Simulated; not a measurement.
`FC1(F)NCN1`. The species carries charge 0 and has multiplicity 1.

```xyz
10

F     0.724    1.907    0.385
C     0.586    0.564    0.489
F     1.473    0.208    1.447
N    -0.747    0.113    0.710
C    -0.661   -0.636   -0.552
N     0.712   -0.147   -0.739
H    -1.444    0.841    0.779
H    -1.345   -0.301   -1.337
H    -0.753   -1.717   -0.414
H     1.455   -0.831   -0.769
```

Question: What are the harmonic wavenumbers in cm⁻¹ at PBE0-D4/def2-TZVP (finite differences of forces, unscaled)? (Best estimate.)

Answer: The calculation gave: 147, 346, 469, 495, 550, 677, 701, 796, 994, 1032, 1041, 1043, 1158, 1171, 1228, 1240, 1380, 1389, 1412, 1545, 3050, 3096, 3598, 3600.

Question: Is this a minimum?

Answer: Yes, all 24 modes are real.

Question: Give the ideal-gas thermochemistry at 298.15 K and 1 bar (rigid rotor, harmonic oscillator; point group C2, symmetry number 2).

Answer: Zero-point energy 192.4 kJ/mol; H(298) − E = 208.1 kJ/mol; entropy 298.7 J/(mol·K), of which translation 165.5, rotation 102.8, vibration 30.4; G(298) − E = 119.0 kJ/mol.

Question: Rotational constants (cm⁻¹)?

Answer: 0.2055, 0.1163, 0.1075.

Wall times of runs on this molecule (10 atoms): PBE0-D4/def2-TZVP relaxation, 25 s; PBE0-D4/def2-TZVP vibrational analysis, 78 s. They ran on 4 threads of Arm Neoverse V1 (where recorded). Some hosts were shared, so the times are rough. The program was a development build.
